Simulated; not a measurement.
Input (RI-MP2/aug-cc-pVTZ):
A basis named .json is the Basis Set Exchange file of that set.

Input:
```yaml
crystal:
  periodic: [false, false, false]
  atoms:
    - {symbol: C, position_ang: [0.03744685, 0.00324337, 0.50825858]}
    - {symbol: F, position_ang: [-0.03836255, 1.09650981, -0.24435931]}
    - {symbol: F, position_ang: [-0.08494317, -1.09763667, -0.22692580]}
    - {symbol: H, position_ang: [0.88507040, -0.00931849, 1.19201449]}
basis:
  gaussian:
    orbitals: aug-cc-pVTZ
    fitting: {mean_field: def2-universal-jkfit, correlation: aug-cc-pVTZ-RIFIT.json}
magnetization: {spin_polarized: true, initial_magnetization: 1}
correlation: {method: mp2, electrons: outside_noble_gas}
```

Output:

```
Functional definition: HF
integrals: 0.07 GiB planned
247 factors; integrals over basis functions are off by at most 9.9e-1 eV
364 factors; integrals over basis functions are off by at most 6.0e-1 eV
mean field: 0.29 GiB planned
mean field evaluation 1: about -6457.1617 eV, gradient 2.0e1 eV
mean field evaluation 2: about -6458.5163 eV, gradient 1.2e1 eV
mean field evaluation 4: about -6458.9968 eV, gradient 9.1e-1 eV
mean field evaluation 8: about -6459.0122 eV, gradient 1.7e-6 eV
mean field -6459.01224081 eV, -237.3643217741 hartree, gradient 1.6e-6 eV, S^2 0.756190; 0 other end points of the search recorded, 0 dependent functions left out
3 core orbitals not correlated
reference -6459.01224081 eV, -237.3643217741 hartree; 10, 9 occupied and 148, 149 virtual orbitals, 364 factors
second order -17.78074277 eV of doubles, -0.00000000 eV of singles
Total energy: -6476.79298359 eV, -238.0177520189 hartree
```

It need not be the lowest isomer of its formula.
